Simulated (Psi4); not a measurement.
# B3LYP/6-31G(d) (spherical functions) run of P4 (SMILES P12P3P1P23)

What is the vertical singlet–triplet gap of P4 at B3LYP/6-31G* (spherical functions)? 

The calculation is run with Psi4 1.11.

1 further run of the same task is left out (it didn't finish).

### 1 Starting point

P4: 4 atoms, total charge 0, spin state singlet. SMILES: `P12P3P1P23`. The shape is that of a PBE0-D4/def2-TZVP optimisation.

Bond lengths: P1–P2 2.184 Å, P1–P3 2.184 Å, P2–P3 2.184 Å, P1–P4 2.184 Å, P2–P4 2.184 Å, P3–P4 2.184 Å. Some angles: P1–P2–P3 60.0°, P1–P2–P4 60.0°, P3–P2–P4 60.0°, P2–P1–P3 60.0°, P2–P1–P4 60.0°, P3–P1–P4 60.0°, P1–P3–P2 60.0°, P1–P3–P4 60.0°, P2–P3–P4 60.0°, P1–P4–P2 60.0°.

### 2 A single-point energy at B3LYP/6-31G(d) (spherical functions)

The input, job.json:

```json
{
 "schema_name": "qcschema_input",
 "schema_version": 1,
 "molecule": {
  "schema_name": "qcschema_molecule",
  "schema_version": 2,
  "symbols": ["P", "P", "P", "P"],
  "geometry": [-1.3696735, -0.18897261, 2.11535942, 2.44700636, 0.20749193, 0.59658654, -0.34959933, -2.06301401, -1.41691665, -0.72773353, 2.04449469, -1.29484034],
  "molecular_charge": 0,
  "molecular_multiplicity": 1,
  "fix_symmetry": "c1"
 },
 "driver": "energy",
 "model": {
  "method": "b3lyp",
  "basis": "6-31G*"
 },
 "keywords": {
  "puream": true,
  "e_convergence": 1e-09,
  "d_convergence": 1e-08,
  "scf_type": "pk",
  "dft_radial_points": 99,
  "dft_spherical_points": 590
 }
}
```

Started as:

```bash
psi4 --qcschema job.json -n 1 --memory 1600MB
```

stdout:

```text
[...]
  Running in c1 symmetry.
[...]
  Nuclear repulsion =  327.132424419381664
[...]
  Multiplicity = 1
[...]
  Nalpha       = 30
  Nbeta        = 30
[...]
    Number of basis functions: 72
[...]
   @RKS iter   1: -1365.34983129465377    2.84778e-01   4.53274e-03 ADIIS/DIIS
[...]
   @RKS iter   8: -1365.42998328131011   -1.50749e-10   2.98063e-09 DIIS
[...]
    Orbital Energies [Eh]
    ---------------------
    Doubly Occupied:
       1A    -77.087257     2A    -77.087254     3A    -77.087252
       4A    -77.087211     5A     -6.575103     6A     -6.575032
       7A     -6.575030     8A     -6.575029     9A     -4.735900
      10A     -4.735380    11A     -4.735378    12A     -4.735376
      13A     -4.734034    14A     -4.734033    15A     -4.733985
      16A     -4.733985    17A     -4.733984    18A     -4.733865
      19A     -4.733864    20A     -4.733863    21A     -0.829767
      22A     -0.549811    23A     -0.549801    24A     -0.549797
      25A     -0.353652    26A     -0.301288    27A     -0.301279
      28A     -0.301274    29A     -0.274168    30A     -0.274166
[...]
  @RKS Final Energy: -1365.42998328131011
   => Energetics <=
    Nuclear Repulsion Energy =            327.1324244193816639
    One-Electron Energy =               -2540.2421663536151755
    Two-Electron Energy =                 922.7076167604932380
    DFT Exchange-Correlation Energy =     -75.0278581075696707
    Empirical Dispersion Energy =           0.0000000000000000
    VV10 Nonlocal Energy =                  0.0000000000000000
    Total Energy =                      -1365.4299832813101148
[...]
 Multipole Moments:
 ------------------------------------------------------------------------------------
     Multipole            Electronic (a.u.)      Nuclear  (a.u.)        Total (a.u.)
 ------------------------------------------------------------------------------------
 L = 1.  Multiply by 2.5417464519 to convert [e a0] to [Debye]
 Dipole X            :         -0.0000224           -0.0000000           -0.0000224
 Dipole Y            :         -0.0000114            0.0000000           -0.0000114
 Dipole Z            :         -0.0000107           -0.0000000           -0.0000107
 Magnitude           :                                                    0.0000273
[...]
```

The result, in JSON:

```text
{
 "driver": "energy",
 "model": {
  "method": "b3lyp",
  "basis": "6-31G*"
 },
 "success": true,
 "return_result": -1365.4299832813101,
 "properties": {
  "calcinfo_nbasis": 72,
  "calcinfo_nmo": 72,
  "calcinfo_nalpha": 30,
  "calcinfo_nbeta": 30,
  "calcinfo_natom": 4,
  "nuclear_repulsion_energy": 327.13242441938166,
  "return_energy": -1365.4299832813101,
  "scf_one_electron_energy": -2540.242166353615,
  "scf_two_electron_energy": 922.7076167604932,
  "scf_xc_energy": -75.02785810756967,
  "scf_dipole_moment": [-2.244527498040938e-05, -1.1352973527944954e-05, -1.07081183968738e-05],
  "scf_total_energy": -1365.4299832813101,
  "scf_iterations": 8
 }
}
```

Run time: 9 s. Hardware: 1 thread of Intel Xeon Platinum 8259CL at 2.50GHz (Skylake/Cascade Lake), shared host; peak memory 0.65 GiB.

### 3 The triplet: energy and gradient at UB3LYP/6-31G(d) (spherical functions)

The input, calc.in:

```
memory 1.6 GB

molecule {
  0 3
  P     -0.724800    -0.100000     1.119400
  P      1.294900     0.109800     0.315700
  P     -0.185000    -1.091700    -0.749800
  P     -0.385100     1.081900    -0.685200
  symmetry c1
}

set basis 6-31G*
set reference uks
set puream true
set e_convergence 1e-09
set d_convergence 1e-08
set scf_type pk
set dft_radial_points 99
set dft_spherical_points 590
set maxiter 100

energy_value, wavefunction = gradient('b3lyp', return_wfn=True)
oeprop(wavefunction, 'WIBERG_LOWDIN_INDICES', 'DIPOLE', 'LOWDIN_CHARGES')
print_variables()
```

Started as:

```bash
psi4 -n 1 calc.in calc.out
```

calc.out, cut to the lines that bear on the results:

```text
[...]
  Running in c1 symmetry.
[...]
  Nuclear repulsion =  327.132424195368571
[...]
  Multiplicity = 3
[...]
  Nalpha       = 31
  Nbeta        = 29
[...]
    Number of basis functions: 72
[...]
   @UKS iter   1: -1365.17751747112038    4.57092e-01   4.14250e-03 DIIS/ADIIS
[...]
   @UKS iter  31: -1365.25417316346397   -3.63798e-11   8.65006e-09 DIIS
[...]
   @S^2 Observed:                2.005947437E+00
[...]
  @UKS Final Energy: -1365.25417316346397
   => Energetics <=
    Nuclear Repulsion Energy =            327.1324241953685714
    One-Electron Energy =               -2539.6779022810428614
    Two-Electron Energy =                 922.3418640121875569
    DFT Exchange-Correlation Energy =     -75.0505590899772557
    Empirical Dispersion Energy =           0.0000000000000000
    VV10 Nonlocal Energy =                  0.0000000000000000
    Total Energy =                      -1365.2541731634639746
[...]
  -Total Gradient:
     Atom            X                  Y                   Z
    ------   -----------------  -----------------  -----------------
       1        0.007021451953    -0.015046178545    -0.026401423228
       2       -0.099707456531     0.058985516042    -0.060087812061
       3       -0.008388069432     0.013270869365     0.026952746172
       4        0.101074758066    -0.057209686130     0.059535630510
[...]
 Multipole Moments:
 ------------------------------------------------------------------------------------
     Multipole            Electronic (a.u.)      Nuclear  (a.u.)        Total (a.u.)
 ------------------------------------------------------------------------------------
 L = 1.  Multiply by 2.5417464519 to convert [e a0] to [Debye]
 Dipole X            :         -0.1251476           -0.0000000           -0.1251476
 Dipole Y            :         -0.1638578           -0.0000000           -0.1638578
 Dipole Z            :          0.0507709            0.0000000            0.0507709
 Magnitude           :                                                    0.2123417
[...]
```

It took 43 s on 1 thread of Intel Xeon Platinum 8259CL at 2.50GHz (Skylake/Cascade Lake), shared host; peak memory 0.65 GiB.

### 4 Results

Level: B3LYP/6-31G* (spherical functions).

| quantity | value |
| --- | --- |
| singlet: total energy | -1365.42998 Eh |
| singlet: dipole moment | 0.00 D |
| singlet: HOMO energy | -7.46 eV |
| singlet: LUMO energy | -0.87 eV |
| singlet: HOMO–LUMO gap | 6.59 eV |
| triplet: total energy | -1365.25417 Eh |
| triplet: dipole moment | 0.54 D |
| triplet: HOMO energy (highest over α and β) | -2.88 eV |
| triplet: ⟨S²⟩ | 2.006 |
| triplet: largest force on an atom | 6.711 eV/Å |
| vertical energy of the triplet above the singlet | 4.784 eV |

In words: At this shape the triplet lies 4.78 eV (462 kJ/mol) above the singlet.
